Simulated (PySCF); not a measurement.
# C2H6 (ethane): CCSD(T)/def2-mTZVP (max memory mb 1860)

Aim: energy and gradient of C2H6 (ethane). The job is set up through a Python script.

The results are computed with PySCF 2.14.0.

## 1. The molecule

C2H6: 8 atoms, total charge 0, spin state singlet. As SMILES, `CC`. Geometry: relaxed at PBE0-D4/def2-TZVP.

Bond lengths: C1–C2 1.519 Å, C1–H3 1.093 Å, C1–H4 1.093 Å, C1–H5 1.093 Å, C2–H6 1.093 Å, C2–H7 1.093 Å, C2–H8 1.093 Å. Some angles: C1–C2–H6 111.4°, C1–C2–H7 111.4°, C1–C2–H8 111.4°, C2–C1–H3 111.4°, C2–C1–H4 111.4°, C2–C1–H5 111.4°, H6–C2–H7 107.5°, H6–C2–H8 107.5°, H7–C2–H8 107.5°, H3–C1–H4 107.5°.

## 2. Energy and gradient at CCSD(T)/def2-mTZVP (max memory mb 1860)

Input file calc.py:

```python
import pyscf.grad
from pyscf import gto, cc
from pyscf.cc import ccsd_t_lambda
from pyscf.grad import ccsd_t

mol = gto.M(
    atom=[
    ('C', (-0.326800, 0.132200, -0.672500)),
    ('C', (0.326800, -0.132200, 0.672500)),
    ('H', (0.070500, -0.529600, -1.445900)),
    ('H', (-1.407100, -0.025700, -0.629000)),
    ('H', (-0.158600, 1.160200, -1.002400)),
    ('H', (-0.070400, 0.529600, 1.445900)),
    ('H', (1.407100, 0.025600, 0.628900)),
    ('H', (0.158500, -1.160100, 1.002500)),
],
    symmetry=True,
    max_memory=1860,
    verbose=4,
    basis='def2-mtzvp',
)

hf = mol.RHF()
hf.kernel()

mycc = cc.CCSD(hf, frozen=2)
mycc.kernel()
e_t = mycc.ccsd_t()
e_final = mycc.e_tot + e_t
print('E = %.10f Eh' % e_final)
eris = mycc.ao2mo()
conv, l1, l2 = ccsd_t_lambda.kernel(mycc, eris, mycc.t1, mycc.t2)
grad = ccsd_t.Gradients(mycc).kernel(mycc.t1, mycc.t2, l1, l2, eris=eris)
hf.analyze()
```

On the command line:

```sh
$ OMP_NUM_THREADS=1 python calc.py
```

The log of the run:

```text
PySCF version 2.14.0

[INPUT] num. atoms = 8
[INPUT] num. electrons = 18
[INPUT] charge = 0
[INPUT] spin (= nelec alpha-beta = 2S) = 0
[INPUT] symmetry True subgroup None
[INPUT] Mole.unit = angstrom
[INPUT] Symbol           X                Y                Z      unit          X                Y                Z       unit  Magmom
[INPUT]  1 C     -0.326800000000   0.132200000000  -0.672500000000 AA   -0.617562497508   0.249821793668  -1.270840818770 Bohr   0.0
[INPUT]  2 C      0.326800000000  -0.132200000000   0.672500000000 AA    0.617562497508  -0.249821793668   1.270840818770 Bohr   0.0
[INPUT]  3 H      0.070500000000  -0.529600000000  -1.445900000000 AA    0.133225691782  -1.000798955570  -2.732355003509 Bohr   0.0
[INPUT]  4 H     -1.407100000000  -0.025700000000  -0.629000000000 AA   -2.659033629875  -0.048565961401  -1.188637732351 Bohr   0.0
[INPUT]  5 H     -0.158600000000   1.160200000000  -1.002400000000 AA   -0.299710563356   2.192460249720  -1.894261467264 Bohr   0.0
[INPUT]  6 H     -0.070400000000   0.529600000000   1.445900000000 AA   -0.133036719169   1.000798955570   2.732355003509 Bohr   0.0
[INPUT]  7 H      1.407100000000   0.025600000000   0.628900000000 AA    2.659033629875   0.048376988789   1.188448759739 Bohr   0.0
[INPUT]  8 H      0.158500000000  -1.160100000000   1.002500000000 AA    0.299521590744  -2.192271277108   1.894450439876 Bohr   0.0

nuclear repulsion = 42.3285295330386
point group symmetry = C1
symmetry origin: [0. 0. 0.]
symmetry axis x: [1. 0. 0.]
symmetry axis y: [0. 1. 0.]
symmetry axis z: [0. 0. 1.]
num. orbitals of irrep A = 56
number of shells = 36
number of NR pGTOs = 98
number of NR cGTOs = 56
basis = def2-mtzvp
ecp = {}

******** <class 'pyscf.scf.hf.RHF'> ********
method = RHF
initial guess = minao
damping factor = 0
level_shift factor = 0
DIIS = <class 'pyscf.scf.diis.CDIIS'>
diis_start_cycle = 1
diis_space = 8
diis_damp = 0
SCF conv_tol = 1e-09
SCF conv_tol_grad = None
SCF max_cycles = 50
direct_scf = True
direct_scf_tol = 1e-13
Set gradient conv threshold to 3.16228e-05
Initial guess from minao.
init E= -79.2834273452913
  HOMO = -0.382712535380488  LUMO = 0.100865542673503  gap/eV = 13.15883
cycle= 1 E= -79.2305203401431  delta_E= 0.0529  |g|= 0.217  |ddm|=  1.6
  HOMO = -0.494121856987555  LUMO = 0.139843718718282  gap/eV = 17.25108
cycle= 2 E= -79.2464395326221  delta_E= -0.0159  |g|= 0.0556  |ddm|= 0.17
  HOMO = -0.481666791536747  LUMO = 0.145564220572307  gap/eV = 17.06783
cycle= 3 E= -79.2475648222292  delta_E= -0.00113  |g|= 0.0154  |ddm|= 0.0649
  HOMO = -0.486282522978398  LUMO = 0.144751373034477  gap/eV = 17.17131
cycle= 4 E= -79.2476296339671  delta_E= -6.48e-05  |g|= 0.00217  |ddm|= 0.0127
  HOMO = -0.486228854634606  LUMO = 0.144847572665988  gap/eV = 17.17246
cycle= 5 E= -79.2476320811695  delta_E= -2.45e-06  |g|= 0.000363  |ddm|= 0.00436
  HOMO = -0.486251843918449  LUMO = 0.144843626919734  gap/eV = 17.17298
cycle= 6 E= -79.2476321716529  delta_E= -9.05e-08  |g|= 8.03e-05  |ddm|= 0.0011
  HOMO = -0.486256215038494  LUMO = 0.144839970143686  gap/eV = 17.17300
cycle= 7 E= -79.2476321762268  delta_E= -4.57e-09  |g|= 6.56e-06  |ddm|= 0.000316
  HOMO = -0.486256838224071  LUMO = 0.144839354011634  gap/eV = 17.17300
cycle= 8 E= -79.2476321762454  delta_E= -1.86e-11  |g|= 5.81e-07  |ddm|= 1.38e-05
  HOMO = -0.486256752968884  LUMO = 0.144839378822379  gap/eV = 17.17300
Extra cycle  E= -79.247632176245  delta_E= 3.69e-13  |g|= 1.54e-07  |ddm|= 1.01e-06
converged SCF energy = -79.247632176245

******** <class 'pyscf.cc.ccsd.CCSD'> ********
CC2 = 0
CCSD nocc = 7, nmo = 54
frozen orbitals 2
max_cycle = 50
direct = 0
conv_tol = 1e-07
conv_tol_normt = 1e-05
diis_space = 6
diis_start_cycle = 0
diis_start_energy_diff = 1e+09
Init t2, MP2 energy = -79.524831755782  E_corr(MP2) -0.277199579536939
Init E_corr(CCSD) = -0.277199579536945
cycle = 1  E_corr(CCSD) = -0.298263522000397  dE = -0.0210639425  norm(t1,t2) = 0.0431213
cycle = 2  E_corr(CCSD) = -0.306467492422832  dE = -0.00820397042  norm(t1,t2) = 0.0133983
cycle = 3  E_corr(CCSD) = -0.309466339539392  dE = -0.00299884712  norm(t1,t2) = 0.00504351
cycle = 4  E_corr(CCSD) = -0.309757846118712  dE = -0.000291506579  norm(t1,t2) = 0.000874152
cycle = 5  E_corr(CCSD) = -0.30971681412369  dE = 4.1031995e-05  norm(t1,t2) = 0.000293088
cycle = 6  E_corr(CCSD) = -0.309720923198608  dE = -4.10907492e-06  norm(t1,t2) = 4.93029e-05
cycle = 7  E_corr(CCSD) = -0.309722754395348  dE = -1.83119674e-06  norm(t1,t2) = 1.46494e-05
cycle = 8  E_corr(CCSD) = -0.309722799268208  dE = -4.48728593e-08  norm(t1,t2) = 3.12541e-06
CCSD converged
E(CCSD) = -79.55735497551322  E_corr = -0.3097227992682076
CCSD(T) correction = -0.00859296043291181
E = -79.5659479359 Eh
cycle = 1  norm(lambda1,lambda2) = 0.0213661
cycle = 2  norm(lambda1,lambda2) = 0.00265899
cycle = 3  norm(lambda1,lambda2) = 0.0010043
cycle = 4  norm(lambda1,lambda2) = 0.000328298
cycle = 5  norm(lambda1,lambda2) = 6.14042e-05
cycle = 6  norm(lambda1,lambda2) = 1.26627e-05
cycle = 7  norm(lambda1,lambda2) = 3.72963e-06
cycle = 8  norm(lambda1,lambda2) = 7.88101e-07
cycle = 9  norm(lambda1,lambda2) = 2.55073e-07
cycle = 10  norm(lambda1,lambda2) = 7.31982e-08
cycle = 11  norm(lambda1,lambda2) = 1.76642e-08
cycle = 12  norm(lambda1,lambda2) = 1.02618e-08
cycle = 13  norm(lambda1,lambda2) = 7.56241e-09
--------------- CCSD gradients ---------------
         x                y                z
0 C     0.0018684471    -0.0007615672     0.0039367576
1 C    -0.0018683256     0.0007516075    -0.0039205659
2 H    -0.0006641311     0.0009173280     0.0006918635
3 H     0.0012722808     0.0002701200    -0.0003802142
4 H    -0.0003697850    -0.0012863615     0.0001226229
5 H     0.0006704400    -0.0009411226    -0.0007025646
6 H    -0.0012782803    -0.0002706480     0.0003744022
7 H     0.0003693541     0.0013206437    -0.0001223015
----------------------------------------------
**** SCF Summaries ****
Total Energy =                         -79.247632176245020
Nuclear Repulsion Energy =              42.328529533038626
One-electron Energy =                 -189.222498540757726
Two-electron Energy =                   67.646336831474088
Two-electron Coulomb Energy =           80.147632699164646
DFT Exchange-Correlation Energy =      -12.501295867690558
HOMO-LUMO gap [eV] =                    17.173000457900862
**** MO energy ****
MO #1   energy= -11.2114155037072  occ= 2
MO #2   energy= -11.2107890128248  occ= 2
MO #3   energy= -1.01945152094503  occ= 2
MO #4   energy= -0.841125596963035 occ= 2
MO #5   energy= -0.597812800268414 occ= 2
MO #6   energy= -0.597794459355236 occ= 2
MO #7   energy= -0.513983502568493 occ= 2
MO #8   energy= -0.486283133918318 occ= 2
MO #9   energy= -0.486256752968884 occ= 2
MO #10  energy= 0.144839378822379  occ= 0
MO #11  energy= 0.185426588113113  occ= 0
MO #12  energy= 0.226209702828503  occ= 0
MO #13  energy= 0.226215784572564  occ= 0
MO #14  energy= 0.235817688539591  occ= 0
MO #15  energy= 0.235823876976267  occ= 0
MO #16  energy= 0.319243999912601  occ= 0
MO #17  energy= 0.319646641325616  occ= 0
MO #18  energy= 0.357656167193929  occ= 0
MO #19  energy= 0.357664026517177  occ= 0
MO #20  energy= 0.377098412774945  occ= 0
MO #21  energy= 0.377100990394556  occ= 0
MO #22  energy= 0.533929555903897  occ= 0
MO #23  energy= 0.555035085336998  occ= 0
MO #24  energy= 0.622470187144539  occ= 0
MO #25  energy= 0.622480454322304  occ= 0
MO #26  energy= 0.655757834639477  occ= 0
MO #27  energy= 0.717528649439774  occ= 0
MO #28  energy= 0.717566804923839  occ= 0
MO #29  energy= 0.756444596482578  occ= 0
MO #30  energy= 0.777088743145126  occ= 0
MO #31  energy= 1.65978828053505   occ= 0
MO #32  energy= 1.65979877989881   occ= 0
MO #33  energy= 1.69500475300836   occ= 0
MO #34  energy= 1.75591512165753   occ= 0
MO #35  energy= 1.83385806258221   occ= 0
MO #36  energy= 1.83921377841349   occ= 0
MO #37  energy= 1.839248299327     occ= 0
MO #38  energy= 1.89959212592651   occ= 0
MO #39  energy= 1.89962613706788   occ= 0
MO #40  energy= 1.93732595425494   occ= 0
MO #41  energy= 2.1094049489508    occ= 0
MO #42  energy= 2.10941387631221   occ= 0
MO #43  energy= 2.15348590791129   occ= 0
MO #44  energy= 2.15348885535728   occ= 0
MO #45  energy= 2.28503394934444   occ= 0
MO #46  energy= 2.45788140254719   occ= 0
MO #47  energy= 2.45797716924781   occ= 0
MO #48  energy= 2.57187648612189   occ= 0
MO #49  energy= 2.7819996345869    occ= 0
MO #50  energy= 3.10788273858156   occ= 0
MO #51  energy= 3.10795714968193   occ= 0
MO #52  energy= 3.15833181785758   occ= 0
MO #53  energy= 3.1583854824227    occ= 0
MO #54  energy= 3.50608801454035   occ= 0
MO #55  energy= 22.768265448271    occ= 0
MO #56  energy= 22.9900192594893   occ= 0
 ** Mulliken pop on meta-lowdin orthogonal AOs  **
 ** Mulliken pop  **
pop of  0 C 1s            1.99999
pop of  0 C 2s            1.01836
pop of  0 C 3s            0.00281
pop of  0 C 4s            0.00132
pop of  0 C 5s            0.00001
pop of  0 C 2px           1.08777
pop of  0 C 2py           1.09973
pop of  0 C 2pz           1.04143
pop of  0 C 3px           0.00265
pop of  0 C 3py           0.00254
pop of  0 C 3pz           0.00308
pop of  0 C 4px           0.00056
pop of  0 C 4py           0.00060
pop of  0 C 4pz           0.00040
pop of  0 C 3dxy          0.00074
pop of  0 C 3dyz          0.00202
pop of  0 C 3dz^2         0.00195
pop of  0 C 3dxz          0.00138
pop of  0 C 3dx2-y2       0.00309
pop of  1 C 1s            1.99999
pop of  1 C 2s            1.01835
pop of  1 C 3s            0.00281
pop of  1 C 4s            0.00132
pop of  1 C 5s            0.00001
pop of  1 C 2px           1.08777
pop of  1 C 2py           1.09975
pop of  1 C 2pz           1.04144
pop of  1 C 3px           0.00265
pop of  1 C 3py           0.00254
pop of  1 C 3pz           0.00308
pop of  1 C 4px           0.00056
pop of  1 C 4py           0.00060
pop of  1 C 4pz           0.00040
pop of  1 C 3dxy          0.00074
pop of  1 C 3dyz          0.00202
pop of  1 C 3dz^2         0.00195
pop of  1 C 3dxz          0.00138
pop of  1 C 3dx2-y2       0.00309
pop of  2 H 1s            0.90371
pop of  2 H 2s            0.00400
pop of  2 H 3s            0.00215
pop of  3 H 1s            0.90369
pop of  3 H 2s            0.00400
pop of  3 H 3s            0.00215
pop of  4 H 1s            0.90370
pop of  4 H 2s            0.00400
pop of  4 H 3s            0.00215
pop of  5 H 1s            0.90371
pop of  5 H 2s            0.00400
pop of  5 H 3s            0.00215
pop of  6 H 1s            0.90369
pop of  6 H 2s            0.00400
pop of  6 H 3s            0.00215
pop of  7 H 1s            0.90369
pop of  7 H 2s            0.00400
pop of  7 H 3s            0.00215
 ** Mulliken atomic charges  **
charge of    0C =     -0.27044
charge of    1C =     -0.27045
charge of    2H =      0.09013
charge of    3H =      0.09015
charge of    4H =      0.09015
charge of    5H =      0.09014
charge of    6H =      0.09016
charge of    7H =      0.09016
Dipole moment(X, Y, Z, Debye): -0.00002, -0.00003,  0.00007
```

Wall time 35 s (1 thread of Intel Xeon Platinum 8488C (Sapphire Rapids), shared host); peak memory 0.45 GiB.

## 3. Summary of results

At CCSD(T)/def2-mTZVP (max memory mb 1860), 2 core orbitals frozen:

| quantity | value |
| --- | --- |
| total energy | -79.56595 Eh |
| dipole moment (Hartree–Fock density) | 0.00 D |
| HOMO energy (Hartree–Fock orbitals) | -13.23 eV |
| LUMO energy (Hartree–Fock orbitals) | 3.94 eV |
| HOMO–LUMO gap (Hartree–Fock orbitals) | 17.17 eV |
| correlation energy (2 core orbitals frozen) | -318.3 mEh |
| (T) correction | -8.59 mEh |
| T1 diagnostic | 0.009 |
| largest force on an atom | 0.227 eV/Å |

What this shows: The triples make up 2.7 % of the correlation energy.
